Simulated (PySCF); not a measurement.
Molecule: SMILES CCC[N+](=O)[O-], C₃H₇NO₂.

Geometry:
| atom | x (Å) | y (Å) | z (Å) |
| --- | --- | --- | --- |
| C1 | -1.393 | 0.284 | 0.561 |
| C2 | -0.422 | -0.791 | 0.099 |
| C3 | 0.692 | -0.267 | -0.780 |
| N4 | 1.598 | 0.688 | -0.056 |
| O5 | 1.792 | 0.491 | 1.121 |
| O6 | 2.098 | 1.568 | -0.715 |
| H7 | -2.211 | -0.154 | 1.150 |
| H8 | -1.842 | 0.817 | -0.293 |
| H9 | -0.888 | 1.025 | 1.199 |
| H10 | -0.952 | -1.564 | -0.481 |
| H11 | 0.029 | -1.298 | 0.966 |
| H12 | 0.336 | 0.283 | -1.660 |
| H13 | 1.360 | -1.073 | -1.120 |

Geometry PBE0-D3(BJ)/def2-SVP throughout; GIAO in PySCF, gas phase, one conformer, non-relativistic; equivalent atoms averaged; functional PBE0.

(1) How do the absolute shieldings σ depend on the basis set? (ppm; last column core-seconds on 1 thread of an AMD EPYC 7B13, shared host)

(2) Which nucleus moves most, in ppm?

(3) Taking the largest basis, pcSseg-2 (314 functions), as the yardstick, rank the others by their worst heavy-atom deviation.

Answers

(1) 
| basis set | functions | C3 | C2 | C1 | N4 | O5/O6 | H12/H13 | H10/H11 | H7/H8/H9 | core-s |
| --- | --- | --- | --- | --- | --- | --- | --- | --- | --- | --- |
| pcSseg-0 | 68 | 108.8 | 172.4 | 179.8 | -167.0 | -429.9 | 28.22 | 30.80 | 31.68 | 4.9 |
| cc-pVDZ | 119 | 122.3 | 174.4 | 183.9 | -119.4 | -282.2 | 27.43 | 29.54 | 30.43 | 9 |
| aug-cc-pVDZ | 201 | 121.8 | 172.5 | 183.6 | -115.5 | -271.5 | 27.15 | 29.38 | 30.44 | 18 |
| cc-pVTZ | 278 | 111.2 | 165.3 | 175.4 | -140.5 | -309.0 | 27.21 | 29.36 | 30.39 | 29 |
| IGLO-III | 280 | 104.8 | 160.9 | 171.7 | -154.2 | -328.8 | 27.19 | 29.41 | 30.47 | 27 |
| pcSseg-2 | 314 | 104.8 | 161.1 | 171.7 | -157.1 | -329.1 | 27.15 | 29.31 | 30.34 | 37 |

(2) O5/O6 (oxygen bonded to N): from -429.9 ppm with pcSseg-0 to -271.5 ppm with aug-cc-pVDZ. The smallest spread is 1.08 ppm, at H12/H13. Proton shifts span only some 12 ppm, so a few tenths of a ppm matter as much there as several ppm in carbon.

(3) IGLO-III 2.8 ppm (280 functions), cc-pVTZ 20.1 ppm (278 functions), cc-pVDZ 46.9 ppm (119 functions), aug-cc-pVDZ 57.6 ppm (201 functions), pcSseg-0 100.9 ppm (68 functions).

A small basis that lands close on one nucleus may do so by chance; judge by the trend and by all nuclei.
